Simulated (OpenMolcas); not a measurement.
# HS (SMILES [SH]): a chain of runs

We compute a single-point energy (UHF/3-21G), then the energy (CASSCF(3,3)/3-21G), then a single-point energy (CASPT2(3,3)/3-21G), then a single-point energy (SC-NEVPT2(3,3)/3-21G), then a single-point energy (MRCI(3,3)/3-21G) of HS. 

The results are computed with OpenMolcas 26.06.

3 further runs of the same task are left out: 3 set aside as unsound or not needed.

## Step 1: The system as given

HS: 2 atoms, total charge 0, spin state doublet. SMILES: `[SH]`. The S1–H2 distance was set to 2.328 Å, away from the relaxed value.

## Step 2: A single-point energy at UHF/3-21G (run 1)

step1.input

```
&GATEWAY
 BasLib=$CurrDir
 Coord
 2
 angstrom
 S        1.420002      -0.464167       0.730213
 H       -0.568010       0.185670      -0.292090
 Basis=3-21G
 Group=NoSym

&SEWARD

&SCF
 UHF
 Spin=2
 Scramble=0.25
 PrOrbitals=1 1
```

The basis set 3-21G is read from a file made from the Basis Set Exchange's data (not shown).

The run is started by

```sh
$ export MOLCAS_MEM=1860
$ pymolcas step1.input > step1.log
```

Output:

```text
--- Start Module: gateway ---
[...]
--- Stop Module: gateway /rc=_RC_ALL_IS_WELL_ ---
--- Start Module: seward ---
[...]
      Basis functions           15
--- Stop Module: seward /rc=_RC_ALL_IS_WELL_ ---
--- Start Module: scf ---
[...]
       Convergence after  30 Iterations
[...]
::    Total SCF energy                               -396.0311108004
[...]
      Total spin, S                                     0.8369211946
[...]
      Total electronic charge=   17.000000
      Total            charge=   -0.000000
[...]
      Dipole Moment (debye):
      Origin of the operator (angstrom)=    1.3593   -0.4443    0.6990
                   X= -2.5391E-01               Y=  8.2996E-02               Z= -1.3057E-01           Total=  2.9733E-01
      Quadrupole Moment (debye*angstrom):
[...]
--- Stop Module: scf /rc=_RC_ALL_IS_WELL_ ---
[...]
```

It took 2 s on 1 thread of Arm Neoverse V1, shared host; peak memory 0.37 GiB.

## Step 3: The energy at CASSCF(3,3)/3-21G (run 2)

step2.input

```
&GATEWAY
BasLib=$CurrDir
Coord
2
angstrom
S        1.420002      -0.464167       0.730213
H       -0.568010       0.185670      -0.292090
Basis=3-21G
Group=NoSym
&SEWARD
&RASSCF
FileOrb=$CurrDir/step1.UnaOrb
Spin=2
Nactel=3 0 0
Inactive=7
Ras2=3
OrbListing=Nothing
OrbAppear=Compact
```

The basis set 3-21G is read from a file made from the Basis Set Exchange's data (not shown).

The run is started by

```sh
$ export MOLCAS_MEM=1860
$ pymolcas step2.input > step2.log
```

Output:

```text
--- Start Module: gateway ---
[...]
--- Stop Module: gateway /rc=_RC_ALL_IS_WELL_ ---
--- Start Module: seward ---
[...]
      Basis functions           15
--- Stop Module: seward /rc=_RC_ALL_IS_WELL_ ---
--- Start Module: rasscf ---
[...]
      Number of active orbitals                  3
[...]
      Spin quantum number                      0.5
[...]
      Active orbitals                            3
[...]
      Number of CSFs                             8
[...]
      Number of root(s) required                 1
[...]
      Convergence after  9 iterations
[...]
      printout of CI-coefficients larger than  0.05 for root  1
      energy=    -396.068962
      conf/sym  111     Coeff  Weight
             1  2u0  -0.88567 0.78440
             4  udu   0.20892 0.04365
             6  uud   0.12062 0.01455
             8  0u2  -0.39674 0.15740
      Natural orbitals and occupation numbers for root  1
      sym 1:   1.627003   1.000000   0.372997
      ************************************************************************************************************************
      *                                                    Final results                                                     *
[...]
::    RASSCF root number  1 Total energy:   -396.06896175
[...]
      Total electronic charge=   17.000000
      Total            charge=   -0.000000
[...]
      Dipole Moment (debye):
      Origin of the operator (angstrom)=    1.3593   -0.4443    0.6990
                   X= -3.0570E-01               Y=  9.9928E-02               Z= -1.5720E-01           Total=  3.5798E-01
      Quadrupole Moment (debye*angstrom):
[...]
--- Stop Module: rasscf /rc=_RC_ALL_IS_WELL_ ---
[...]
```

It took 1.7 s on 1 thread of Arm Neoverse V1, shared host; peak memory 0.37 GiB.

## Step 4: The energy at CASPT2(3,3)/3-21G (run 3)

step3.input

```
&GATEWAY
BASLIB=$CurrDir
COORD
2
angstrom
S        1.420002      -0.464167       0.730213
H       -0.568010       0.185670      -0.292090
BASIS=3-21G
GROUP=NoSym
&SEWARD
&RASSCF
FILEORB=$CurrDir/step2.RasOrb
SPIN=2
NACTEL=3 0 0
INACTIVE=7
RAS2=3
ORBLISTING=Nothing
ORBAPPEAR=Compact
&CASPT2
IMAGINARY=0.1
FROZEN=5
```

The basis set 3-21G is read from a file made from the Basis Set Exchange's data (not shown).

The run is started by

```sh
$ export MOLCAS_MEM=1860
$ pymolcas step3.input > step3.log
```

Output:

```text
--- Start Module: gateway ---
[...]
--- Stop Module: gateway /rc=_RC_ALL_IS_WELL_ ---
[...]
      Basis functions           15
[...]
--- Start Module: rasscf ---
[...]
      Number of active orbitals                  3
[...]
      Spin quantum number                      0.5
[...]
      Active orbitals                            3
[...]
      Number of CSFs                             8
[...]
      Number of root(s) required                 1
[...]
      Convergence after  4 iterations
[...]
      printout of CI-coefficients larger than  0.05 for root  1
      energy=    -396.068962
      conf/sym  111     Coeff  Weight
             1  2u0  -0.88567 0.78440
             4  udu   0.20892 0.04365
             6  uud   0.12062 0.01455
             8  0u2  -0.39674 0.15740
      Natural orbitals and occupation numbers for root  1
      sym 1:   1.627003   1.000000   0.372997
      ************************************************************************************************************************
      *                                                    Final results                                                     *
[...]
::    RASSCF root number  1 Total energy:   -396.06896175
[...]
      Total electronic charge=   17.000000
      Total            charge=   -0.000000
[...]
      Dipole Moment (debye):
      Origin of the operator (angstrom)=    1.3593   -0.4443    0.6990
                   X= -3.0572E-01               Y=  9.9932E-02               Z= -1.5721E-01           Total=  3.5800E-01
      Quadrupole Moment (debye*angstrom):
[...]
--- Stop Module: rasscf /rc=_RC_ALL_IS_WELL_ ---
--- Start Module: caspt2 ---
[...]
 ###    WARNING: User changed nr of frozen orbitals.                         ###
 ###############################################################################
[...]
      E2 (Variational):          -0.0237162935
      Total energy:            -396.0926780398
[...]
      Reference weight:           0.98933
[...]
::    CASPT2 Root  1     Total energy:   -396.09267804
[...]
--- Stop Module: caspt2 /rc=_RC_ALL_IS_WELL_ ---
[...]
```

It took 1.7 s on 1 thread of Arm Neoverse V1, shared host; peak memory 0.37 GiB.

## Step 5: The energy at SC-NEVPT2(3,3)/3-21G (run 4)

step4.inp

```
>>> EXPORT MOLCAS_PRINT=2

&GATEWAY
 BASLIB = $CurrDir
 COORD
 2
 angstrom
 S        1.420002      -0.464167       0.730213
 H       -0.568010       0.185670      -0.292090
 BASIS = 3-21G
 GROUP = NoSym

&SEWARD

&RASSCF
 FILEORB = $CurrDir/step2.RasOrb
 SPIN = 2
 NACTEL = 3 0 0
 INACTIVE = 7
 RAS2 = 3
 ORBLISTING = Nothing
 ORBAPPEAR = Compact

&CASPT2
 SC-NEVPT2
 FROZEN = 5
```

The basis set 3-21G is read from a file made from the Basis Set Exchange's data (not shown).

The run is started by

```sh
$ export MOLCAS_MEM=1860
$ pymolcas step4.inp > step4.log
```

Output:

```text
--- Start Module: gateway ---
[...]
--- Stop Module: gateway /rc=_RC_ALL_IS_WELL_ ---
[...]
      Basis functions           15
[...]
--- Start Module: rasscf ---
[...]
      Number of active orbitals                  3
[...]
      Spin quantum number                      0.5
[...]
      Active orbitals                            3
[...]
      Number of CSFs                             8
[...]
      Number of root(s) required                 1
[...]
      Convergence after  4 iterations
[...]
      printout of CI-coefficients larger than  0.05 for root  1
      energy=    -396.068962
      conf/sym  111     Coeff  Weight
             1  2u0  -0.88567 0.78440
             4  udu   0.20892 0.04365
             6  uud   0.12062 0.01455
             8  0u2  -0.39674 0.15740
      Natural orbitals and occupation numbers for root  1
      sym 1:   1.627003   1.000000   0.372997
      ************************************************************************************************************************
      *                                                    Final results                                                     *
[...]
::    RASSCF root number  1 Total energy:   -396.06896175
[...]
      Total electronic charge=   17.000000
      Total            charge=   -0.000000
[...]
      Dipole Moment (debye):
      Origin of the operator (angstrom)=    1.3593   -0.4443    0.6990
                   X= -3.0572E-01               Y=  9.9932E-02               Z= -1.5721E-01           Total=  3.5800E-01
      Quadrupole Moment (debye*angstrom):
[...]
--- Stop Module: rasscf /rc=_RC_ALL_IS_WELL_ ---
--- Start Module: caspt2 ---
[...]
 ###    WARNING: User changed nr of frozen orbitals.                         ###
 ###############################################################################
[...]
      E2 (Variational):          -0.0228358788
[...]
      E2 (Variational):          -0.0228081828
      Total energy:            -396.0917699291
[...]
      Reference weight:           0.99023
[...]
::    SC-NEVPT2 Root  1     Total energy:   -396.09176993
[...]
--- Stop Module: caspt2 /rc=_RC_ALL_IS_WELL_ ---
[...]
```

Run time: 1.7 s. Hardware: 1 thread of Arm Neoverse V1, shared host; peak memory 0.37 GiB.

## Step 6: The energy at MRCI(3,3)/3-21G (run 5)

step5.input

```
* HS MRCI
&gateway
baslib=$CurrDir
coord
2
angstrom
S        1.420002      -0.464167       0.730213
H       -0.568010       0.185670      -0.292090
basis=3-21G
group=NoSym
&seward
&rasscf
fileorb=$CurrDir/step2.RasOrb
spin=2
nactel=3 0 0
inactive=7
ras2=3
orblisting=Nothing
orbappear=Compact
&motra
lumorb
frozen=5
&guga
electrons=7
spin=2
inactive=2
active=3
ciall=1
&mrci
sdci
```

The basis set 3-21G is read from a file made from the Basis Set Exchange's data (not shown).

The run is started by

```sh
$ export MOLCAS_MEM=1860
$ pymolcas step5.input > step5.log
```

Output:

```text
--- Start Module: gateway ---
[...]
--- Stop Module: gateway /rc=_RC_ALL_IS_WELL_ ---
[...]
      Basis functions           15
[...]
      Number of active orbitals                  3
[...]
      Spin quantum number                      0.5
[...]
      Active orbitals                            3
[...]
      Number of CSFs                             8
[...]
      Number of root(s) required                 1
[...]
      Convergence after  4 iterations
[...]
      printout of CI-coefficients larger than  0.05 for root  1
      energy=    -396.068962
      conf/sym  111     Coeff  Weight
             1  2u0  -0.88567 0.78440
             4  udu   0.20892 0.04365
             6  uud   0.12062 0.01455
             8  0u2  -0.39674 0.15740
      Natural orbitals and occupation numbers for root  1
      sym 1:   1.627003   1.000000   0.372997
      ************************************************************************************************************************
      *                                                    Final results                                                     *
[...]
::    RASSCF root number  1 Total energy:   -396.06896175
[...]
      Dipole Moment (debye):
      Origin of the operator (angstrom)=    1.3593   -0.4443    0.6990
                   X= -3.0572E-01               Y=  9.9932E-02               Z= -1.5721E-01           Total=  3.5800E-01
      Quadrupole Moment (debye*angstrom):
[...]
      *** WARNING: Default frozen orbitals is overwritten by user input.
      *** Default values:   5
[...]
--- Start Module: guga ---
[...]
--- Stop Module: guga /rc=_RC_ALL_IS_WELL_ ---
--- Start Module: mrci ---
[...]
       (But an ACPF correction will be computed)
       USE THE DEFAULT ACPF G-VALUE GFAC=  0.28571428571428570
[...]
                      CI ENERGY:  -396.09768932
[...]
                ACPF CORRECTION:    -0.00032755
[...]
      Total electronic charge=   17.000000
      Total            charge=   -0.000000
[...]
     ACPF CORRECTION:     -0.00032755
[...]
  CI State   1     Total energy:   -396.09768932     QDav:     -0.00046067     QACPF:     -0.00032755
[...]
--- Stop Module: mrci /rc=_RC_ALL_IS_WELL_ ---
[...]
```

Run time: 1.8 s. Hardware: 1 thread of Arm Neoverse V1, shared host; peak memory 0.37 GiB.

## Step 7: Outcome

```
                                                   quantity          value
                             run 1, UHF/3-21G: total energy  -396.03111 Eh
                            run 1, UHF/3-21G: dipole moment         0.30 D
       run 1, UHF/3-21G: HOMO energy (highest over α and β)      -10.69 eV
        run 1, UHF/3-21G: LUMO energy (lowest over α and β)       -0.26 eV
                                     run 1, UHF/3-21G: ⟨S²⟩          1.537
                     run 2, CASSCF(3,3)/3-21G: total energy  -396.06896 Eh
   run 2, CASSCF(3,3)/3-21G: dipole moment (CASSCF density)         0.36 D
                     run 3, CASPT2(3,3)/3-21G: total energy  -396.09268 Eh
   run 3, CASPT2(3,3)/3-21G: dipole moment (CASSCF density)         0.36 D
                  run 4, SC-NEVPT2(3,3)/3-21G: total energy  -396.09177 Eh
run 4, SC-NEVPT2(3,3)/3-21G: dipole moment (CASSCF density)         0.36 D
                       run 5, MRCI(3,3)/3-21G: total energy  -396.09769 Eh
     run 5, MRCI(3,3)/3-21G: dipole moment (CASSCF density)         0.36 D
```

**Reading.** ⟨S²⟩ (run 1, UHF/3-21G) is 1.54 where a pure doublet has 0.75: the reference is spin-contaminated. The run (run 1, UHF/3-21G) may have ended on a state above the lowest.
